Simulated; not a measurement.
Born–Oppenheimer molecular dynamics of H9NSi2 (12 atoms, charge 0, multiplicity 1). It starts at the highest image of a converged band. Of that band: Neighbouring images differ by up to 1.7 eV, so the band resolves the path poorly. A vibrational analysis at the climbing image gives one clearly imaginary mode, 1429i cm⁻¹: a first-order saddle point.

The calculation used RKS PBE0-D4/6-31G* in the program.

| Quantity | Value |
| --- | --- |
| ensemble | NVE (velocity Verlet) |
| time step | 0.5 fs |
| steps asked | 200 |
| starting velocities drawn for | 100 K |
| seed | 11636 |

First frame:

```xyz
12
Properties=species:S:1:pos:R:3
Si -0.367 0.099 -0.060
H 0.058 -1.185 1.238
H 0.781 0.872 0.480
H -1.062 1.138 -0.925
H -0.105 -0.983 -1.044
N -1.862 -0.107 1.106
H -2.627 -0.598 0.639
Si -2.388 1.247 2.147
H -3.443 0.754 3.069
H -1.180 1.663 2.898
H -2.915 2.375 1.338
H -1.031 -0.876 1.521
```

(1) How far do the bonds stretch over the last three quarters of this one trajectory? (Pairs bonded in most of those frames.)

Results:

(1) 
```
   bond  mean (Å)  spread (Å)  shortest  longest
 Si1–H2     1.501       0.067      1.40     1.61
 Si1–H3     1.500       0.022      1.47     1.55
 Si1–H4     1.500       0.027      1.45     1.56
 Si1–H5     1.499       0.011      1.48     1.53
  N6–H7     1.016       0.007      1.00     1.03
 N6–Si8     1.772       0.044      1.69     1.84
 N6–H12     1.016       0.008      1.00     1.03
 Si8–H9     1.493       0.007      1.48     1.51
Si8–H10     1.491       0.013      1.46     1.51
Si8–H11     1.489       0.007      1.47     1.50
```

Mean temperature of the second half: 1226 K. The conserved energy stayed within 0.058 meV per atom of its start (net change -0.031 meV per atom), so the integration is sound. The kinetic energy rose, since the run started high on the potential surface and went downhill. It ends in pieces (H4Si + H5NSi), so much of that is their flight and rotation, not heat. A run of 0.1 ps of so small a system gives no equilibrium averages. The orbitals stay closed-shell, which can raise the energy where a bond breaks towards radicals; this wasn't checked here.

Run time: 10 min on 1 thread of Arm Neoverse V2 (shared host), peak memory 0.14 GiB.
